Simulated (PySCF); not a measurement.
These 3 structures share the formula C3H7NO2. Computed with PBE0-D3(BJ)/def2-SVP geometry optimisation, gas phase (PySCF). Energies are electronic, without zero-point or thermal terms, for one conformer each. No frequencies were run at this level. Point groups hold within 0.08 Å.

Problem. Rank from lowest to highest electronic energy at this level (kJ/mol).
A. `[CH3:1][CH:2]([CH3:3])[N+:4](=[O:5])[O-:6]` with C1–C2–N4–O5 -119°
B. `[CH3:1][CH2:2][CH2:3][N+:4](=[O:5])[O-:6]` with C1–C2–C3–N4 65°, C2–C3–N4–O5 35°
C. `[CH3:1][O:2][CH2:3][C:4]([NH2:5])=[O:6]` with C1–O2–C3–C4 180°, O2–C3–C4–N5 -1°, C3–C4–N5–H 180° and 0°

Solution. C (0.0), A (220.2), B (230.2).

As drawn, the lowest has an N–H bond, which the highest lacks; the highest has an N–O linkage, which the lowest lacks. Neighbours about 10 kJ/mol apart or less (CC(C)[N+](=O)[O-] and CCC[N+](=O)[O-]) can change places with a better method, another conformer or zero-point energy.

| SMILES | E (Eh) | E rel (kJ/mol) | dipole (D) | point group | A, B, C (MHz) |
| --- | --- | --- | --- | --- | --- |
| COCC(N)=O | -323.14066 | 0.0 | 3.65 | – | 9184, 2081, 1734 |
| CC(C)[N+](=O)[O-] | -323.05679 | 220.2 | 3.68 | Cs | 5192, 2934, 2735 |
| CCC[N+](=O)[O-] | -323.05299 | 230.2 | 3.56 | C1 | 6615, 2425, 2286 |

Problem. How do the relative energies change in single points at PBE0/pcSseg-1 (no added dispersion term) on the same geometries?

Solution. 
```csv
SMILES,PBE0-D3(BJ)/def2-SVP (kJ/mol),PBE0/pcSseg-1 (kJ/mol),shift
COCC(N)=O,0.0,0.0,0.0
CC(C)[N+](=O)[O-],220.2,221.9,+1.7
CCC[N+](=O)[O-],230.2,231.9,+1.7
```

Each column counts from its own lowest isomer. The order is unchanged; the largest shift is 1.7 kJ/mol.

Wall times with 13 atoms in the input: PBE0/pcSseg-1 NMR shielding (3 runs), 8 to 24 s each; PBE0-D3(BJ)/def2-SVP geometry optimisation (3 runs), 22 to 59 s each. They ran on one thread of Intel Xeon 6975P-C (where recorded). Each time covers all that its run computed. Some hosts were shared with other jobs.
